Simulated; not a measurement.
Program: an electronic-structure code. Geometries: PBE0-D4/def2-TZVP. ΔE: electronic, gas phase. CCSD(T)/CBS adds triple-zeta CCSD(T) − MP2 to the extrapolated MP2 energy (def2 sets, frozen cores). This one scheme is used for every species. DFT in def2-TZVPP. B3LYP here is the variant with VWN-RPA as its local correlation; programs differ in this. Each species was taken in one conformer, which may not be the lowest.

Reaction (hydrogenolysis of a C–N bond): `N/C=C\OC=O` + H₂ → `C=COC=O` + NH₃

```
             level  ΔE (kJ/mol)  difference from CCSD(T)/CBS
       LDA (SPW92)        -27.8                         30.7
         r2SCAN-D4        -42.7                         15.8
            B2PLYP        -55.2                          3.3
              BLYP        -49.4                          9.1
            r2SCAN        -43.8                         14.7
             B3LYP        -53.5                          5.0
           r2SCANh        -46.3                         12.2
         CAM-B3LYP        -53.7                          4.8
CCSD(T)/def2-TZVPP        -59.4                         -0.9
      HF/CBS(def2)        -71.3                        -12.8
       CCSD(T)/CBS        -58.5                            0
```

Largest T1 diagnostic among the species: 0.015.

At CCSD(T), def2-SVP lies +7.7 kJ/mol from the extrapolated value and def2-TZVPP −0.9 kJ/mol. From r2SCAN to r2SCAN0 (25 % exact exchange), in def2-TZVPP and without D4, ΔE moves by −5.9 kJ/mol.

CCSD(T)/CBS has its own doubt, a few kJ/mol and more with outer-core shells, so smaller differences from it don't rank the levels.

Wall-clock times of runs on species here (2 to 11 atoms): PBE0-D4/def2-TZVPP single point (4 runs), 0.05 to 3 s each; r2SCAN-D4/def2-TZVPP single point (4 runs), 0.2 to 6 s each; PBE0-D4/def2-TZVP relaxation (4 runs), 0.15 to 35 s each; PBE0-D4/def2-TZVP vibrational analysis (4 runs), 0.15 s to 2.6 min each. They ran on 2 to 4 threads of AMD EPYC 7R13 or Arm Neoverse V1 (where recorded). Some hosts were shared, and the program was a development build.
